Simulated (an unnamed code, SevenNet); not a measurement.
**Fluorite BaF2: lattice constant a by level of theory**

No measured value is used here.

```csv
level (code),value (Å)
SevenNet-0 (SevenNet),6.274
LDA (unnamed code),6.045
PBE (unnamed code),6.247
PBE+SOC (unnamed code),6.246
PBEsol (unnamed code),6.138
PBEsol+SOC (unnamed code),6.137
r²SCAN (unnamed code),6.194
HSE06 (unnamed code),6.208
PBE0 (unnamed code),6.205
```

Cutoffs and k meshes differ between the levels. The unnamed code's density-functional and Hartree–Fock values are scalar-relativistic unless marked +SOC, with PAW data made under PBE.

Machine-learned potentials (SevenNet-0) are trained on DFT data, which may include these solids.

The unnamed code is an electronic-structure program.
